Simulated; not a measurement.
Geometry optimisation, RKS BHLYP/def2-SVP.

Input file:

```yaml
crystal:
  periodic: [false, false, false]
  atoms:
    - { symbol: C, position_ang: [-0.4581, 1.0133, -0.1504] }
    - { symbol: S, position_ang: [0.4759, 0.1964, 1.0824] }
    - { symbol: C, position_ang: [0.6333, -1.3492, 0.2664] }
    - { symbol: O, position_ang: [0.2612, -1.5843, -0.8231] }
    - { symbol: H, position_ang: [0.0418, 1.1187, -1.1246] }
    - { symbol: H, position_ang: [-0.7213, 2.0881, 0.1845] }
    - { symbol: H, position_ang: [-1.4293, 0.5434, -0.3217] }
    - { symbol: H, position_ang: [1.2888, -2.0836, 0.8308] }
basis:
  gaussian: { orbitals: def2-SVP }
hamiltonian:
  xc: { name: BHLYP }
relax:
  f_tol: 0.015
  max_steps: 40
```

Command:

```bash
$ dft run input.yaml --threads 1 --pin off --max-ram 2048MiB --backend cpu --events-out ev --progress --plain --runs-dir out
```

**Question.** Where does it end, and by what steps?

**Answer.** The forces met the threshold. After 6 steps the energy has fallen by 0.197 eV; C1 moved furthest, 0.07 Å.

```
step  energy less start (eV)  largest force component (eV/Å)  accepted
   0                  0.0000                           2.861       yes
   1                  0.2008                           3.175        no
   2                 -0.1812                           0.707       yes
   3                 -0.1956                           0.159       yes
   4                 -0.1970                           0.036       yes
   5                 -0.1972                           0.045       yes
   6                 -0.1972                           0.004       yes
```

```xyz
8
Properties=species:S:1:pos:R:3
C -0.499 1.062 -0.174
S 0.488 0.191 1.062
C 0.678 -1.353 0.248
O 0.234 -1.631 -0.820
H 0.050 1.137 -1.112
H -0.695 2.057 0.224
H -1.439 0.537 -0.345
H 1.275 -2.057 0.860
```

The run took 36 s on 1 thread of Intel(R) Xeon(R) Platinum 8259CL CPU @ 2.50GHz (Skylake/Cascade Lake), with other jobs on the host, peak memory 0.17 GiB.
